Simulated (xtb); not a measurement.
# C5H9N (valeronitrile) at GFN1-xTB

Aim: the vertical singlet–triplet gap of C5H9N (valeronitrile) at GFN1-xTB, from 2 runs. 

The results are computed with xtb 6.7.1 later snapshot.

7 further runs of the same task are left out: 7 set aside as unsound or not needed.

### Step 1. The structure to begin with

C5H9N has 15 atoms, charge 0, and is taken as a singlet. SMILES: `CCCCC#N`. The shape is that of a GFN2-xTB optimisation. This is one conformer, not always the lowest.

Bond lengths: C1–C2 1.523 Å, C2–C3 1.527 Å, C3–C4 1.534 Å, C4–C5 1.440 Å, C5–N6 1.143 Å, C1–H7 1.087 Å, C1–H8 1.088 Å, C1–H9 1.088 Å, C2–H10 1.092 Å, C2–H11 1.093 Å, C3–H12 1.093 Å, C3–H13 1.093 Å, C4–H14 1.094 Å, C4–H15 1.094 Å. Some angles: C1–C2–C3 111.6°, C2–C3–C4 111.9°, C3–C4–C5 111.1°, C4–C5–N6 179.3°, C1–C2–H10 109.5°, C1–C2–H11 109.4°, C3–C2–H10 109.2°, C3–C2–H11 109.4°, C2–C1–H7 110.5°, C2–C1–H8 110.5°.

### Step 2. Energy and forces at GFN1-xTB

The input, in.coord:

```
$coord angs
    -1.1175600     1.2069300    -1.3356000  C
    -0.7645900     0.3450600    -0.1305300  C
     0.5533000    -0.3980500    -0.3373200  C
     0.9196300    -1.2621000     0.8766000  C
     1.1611100    -0.4476600     2.0399400  C
     1.3558900     0.2096100     2.9546100  N
    -2.0617000     1.7203100    -1.1725500  H
    -0.3464300     1.9542500    -1.5093500  H
    -1.2094500     0.5951100    -2.2310900  H
    -0.6856100     0.9750900     0.7584800  H
    -1.5650200    -0.3786100     0.0450000  H
     0.4766500    -1.0437700    -1.2153900  H
     1.3528900     0.3236300    -0.5200800  H
     0.1064300    -1.9575000     1.1049000  H
     1.8244600    -1.8423000     0.6723800  H
$end
```

On the command line:

```sh
xtb -c 0 --uhf 0 --gfn 1 --grad -- in.coord > xtb.out 2> xtb.err
```

Standard output:

```text
* xtb version 6.7.1
[...]
          :  # basis functions                  42          :
[...]
          :  # electrons                        34          :
[...]
          :  Hamiltonian                  GFN1-xTB          :
[...]
          :  net charge                          0          :
          :  unpaired electrons                  0          :
[...]
   *** convergence criteria satisfied after 10 iterations ***
[...]
         ::                     SUMMARY                     ::
         :::::::::::::::::::::::::::::::::::::::::::::::::::::
         :: total energy             -18.591416835196 Eh    ::
         :: gradient norm              0.014934725068 Eh/a0 ::
         :: HOMO-LUMO gap              6.869880080568 eV    ::
         ::.................................................::
         :: SCC energy               -18.894380301435 Eh    ::
         :: -> electrostatic           0.015853252484 Eh    ::
         :: repulsion energy           0.308228959970 Eh    ::
         :: dispersion energy         -0.005265493731 Eh    ::
         :: halogen bond corr.         0.000000000000 Eh    ::
         :: add. restraining           0.000000000000 Eh    ::
         :: total charge               0.000000000000 e     ::
         :::::::::::::::::::::::::::::::::::::::::::::::::::::
[...]
        17        2.0000           -0.4749783             -12.9248 (HOMO)
        18                         -0.2225149              -6.0549 (LUMO)
[...]
     #   Z sym  total        # sym  WBO       # sym  WBO       # sym  WBO
 ---------------------------------------------------------------------------
     1   6      3.997 --     2      1.018     9      0.988     8      0.987
                             7      0.986
     2   6      3.997 --     1      1.018     3      1.007    11      0.980
                            10      0.978
     3   6      3.994 --     2      1.007    13      0.980    12      0.979
                             4      0.978
     4   6      3.997 --     5      1.053     3      0.978    14      0.954
                            15      0.953
     5   6      3.957 --     6      2.865     4      1.053
     6   7      3.001 --     5      2.865
     7   1      1.004 --     1      0.986
     8   1      1.004 --     1      0.987
     9   1      1.004 --     1      0.988
[...]
          | TOTAL ENERGY              -18.591416835196 Eh   |
          | GRADIENT NORM               0.014934725068 Eh/α |
          | HOMO-LUMO GAP               6.869880080568 eV   |
           -------------------------------------------------
[...]
```

Standard error:

```text
normal termination of xtb
```

Wall time 0.025 s (1 thread of Arm Neoverse V2, shared host).

### Step 3. The triplet

The input, .CHRG:

```
0
```

The input, .UHF:

```
2
```

The input, mol.xyz:

```xyz
15
start
C     -1.11756     1.20693    -1.33560
C     -0.76459     0.34506    -0.13053
C      0.55330    -0.39805    -0.33732
C      0.91963    -1.26210     0.87660
C      1.16111    -0.44766     2.03994
N      1.35589     0.20961     2.95461
H     -2.06170     1.72031    -1.17255
H     -0.34643     1.95425    -1.50935
H     -1.20945     0.59511    -2.23109
H     -0.68561     0.97509     0.75848
H     -1.56502    -0.37861     0.04500
H      0.47665    -1.04377    -1.21539
H      1.35289     0.32363    -0.52008
H      0.10643    -1.95750     1.10490
H      1.82446    -1.84230     0.67238
```

On the command line:

```sh
xtb mol.xyz --gfn 1 --grad > out.txt 2> xtb.err
```

Standard output:

```text
* xtb version 6.7.1
[...]
          :  # basis functions                  42          :
[...]
          :  # electrons                        34          :
[...]
          :  Hamiltonian                  GFN1-xTB          :
[...]
          :  net charge                          0          :
          :  unpaired electrons                  2          :
[...]
   *** convergence criteria satisfied after 12 iterations ***
[...]
         ::                     SUMMARY                     ::
         :::::::::::::::::::::::::::::::::::::::::::::::::::::
         :: total energy             -18.334086803485 Eh    ::
         :: gradient norm              0.363991840652 Eh/a0 ::
         :: HOMO-LUMO gap              0.147362107778 eV    ::
         ::.................................................::
         :: SCC energy               -18.637050269724 Eh    ::
         :: -> electrostatic           0.015445424170 Eh    ::
         :: repulsion energy           0.308228959970 Eh    ::
         :: dispersion energy         -0.005265493731 Eh    ::
         :: halogen bond corr.         0.000000000000 Eh    ::
         :: add. restraining           0.000000000000 Eh    ::
         :: total charge               0.000000000018 e     ::
         :::::::::::::::::::::::::::::::::::::::::::::::::::::
[...]
        18        0.9453           -0.2059397              -5.6039 (HOMO)
        19        0.0547           -0.2005242              -5.4565 (LUMO)
[...]
     #   Z sym  total        # sym  WBO       # sym  WBO       # sym  WBO
 ---------------------------------------------------------------------------
     1   6      3.985 --     2      1.014     8      0.987     9      0.983
                             7      0.977
     2   6      3.969 --     1      1.014     3      0.984    11      0.978
                            10      0.960
     3   6      3.930 --     2      0.984    13      0.973    12      0.954
                             4      0.934
     4   6      3.898 --     5      1.069    14      0.939     3      0.934
                            15      0.905
     5   6      3.169 --     6      1.929     4      1.069
     6   7      2.055 --     5      1.929
     7   1      0.996 --     1      0.977
     8   1      1.005 --     1      0.987
     9   1      1.001 --     1      0.983
[...]
          | TOTAL ENERGY              -18.334086803485 Eh   |
          | GRADIENT NORM               0.363991840652 Eh/α |
          | HOMO-LUMO GAP               0.147362107778 eV   |
           -------------------------------------------------
[...]
```

Standard error:

```text
normal termination of xtb
```

Wall time 0.026 s (1 thread of Arm Neoverse V2, shared host).

### Step 4. Summary of results

At GFN1-xTB:

```
                                        quantity          value
                           singlet: total energy   -18.59142 Eh
                          singlet: dipole moment         3.91 D
                            singlet: HOMO energy      -12.92 eV
                            singlet: LUMO energy       -6.05 eV
                          singlet: HOMO–LUMO gap        6.87 eV
                      singlet: dispersion energy  -13.82 kJ/mol
               singlet: largest force on an atom     0.604 eV/Å
                           triplet: total energy   -18.33409 Eh
                          triplet: dipole moment         4.31 D
            triplet: HOMO energy (partly filled)       -5.60 eV
                            triplet: LUMO energy       -5.46 eV
                      triplet: dispersion energy  -13.82 kJ/mol
               triplet: largest force on an atom    13.303 eV/Å
vertical energy of the triplet above the singlet       7.002 eV
```

In words: The method runs without spin polarisation, so open shells lack the exchange term that lowers high spin: such gaps come out too high and can have the wrong sign. The largest force (singlet) is 0.60 eV/Å: the shape isn't a stationary point for this species at this level. At this shape the triplet lies 7.00 eV (676 kJ/mol) above the singlet. Mulliken charges (singlet) run from -0.31 on N6 to +0.21 on C5.
